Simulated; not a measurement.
**Reading a saddle point**

A first-order saddle point of SiNH₈F, closed shell, PBE0-D4/def2-TZVP, with one imaginary mode of 529i cm⁻¹:

```xyz
11
angstrom
Si -0.6497 0.8761 -1.1071
H -0.2141 -0.6898 -0.7800
H -0.9058 0.2642 -2.4755
H 0.6722 1.5347 -1.3192
H -1.8067 1.8323 -1.1446
H 0.3414 -0.1152 1.6125
F -0.7194 0.9830 0.6309
H 0.3315 -0.9418 0.1837
N 0.7609 -0.9942 1.2834
H 1.7738 -0.9581 1.3098
H 0.4160 -1.7912 1.8061
```

Basis: def2-TZVPP and def2-QZVPP; cores frozen in the correlated methods. Extrapolation: Hartree–Fock as exp(−7.88 √X), correlation as X^−2.97.

Problem. Which contacts change along the imaginary mode, and what lies on either side? (A judgement: the text doesn't fix the answer.)

Solution. The calculation gives: The step is SiH₄ + NH₃ + HF → SiH₃F ([F][SiH3]) + NH₃ + H₂, with the molecules in contact on both sides. Shortening one way: Si1–F7, H2–H8, H6–N9; lengthening the same way: Si1–H2, H6–F7, H8–N9.
| pair | one side (Å) | saddle (Å) | other side (Å) |
| --- | --- | --- | --- |
| Si1–F7 | 3.01 | 1.74 | 1.61 |
| H2–H8 | 2.67 | 1.14 | 0.75 |
| H6–N9 | 1.61 | 1.03 | 1.01 |
| Si1–H2 | 1.49 | 1.66 | 4.03 |
| H6–F7 | 0.97 | 1.82 | 2.50 |
| H8–N9 | 1.01 | 1.18 | 2.75 |

Problem. Which side is lower, and how far does the saddle lie above each? (To be estimated.)

Solution. By the calculation: The side with Si1–F7, H2–H8, H6–N9 short is lower by 0.645 eV; the saddle lies 1.899 eV above it and 1.254 eV above the other (CCSD(T) at an estimated basis limit (MP2 extrapolated from triple and quadruple zeta, plus CCSD(T) − MP2 in triple zeta); electronic energies).

The T1 diagnostic stays at or below 0.012.

Labels in which every atom is bracketed show which atoms are joined, not bond orders.

For scale, one of the runs: CCSD(T)/def2-TZVPP, 216 basis functions, launched by `dft run in.yaml --threads 4 --pin off --events-out ev --progress --plain --max-ram 9574MiB`. The run took 17 s on 4 CPU threads of an Intel Xeon 6975P-C (shared host), with 3.5 GiB of host memory at its peak.
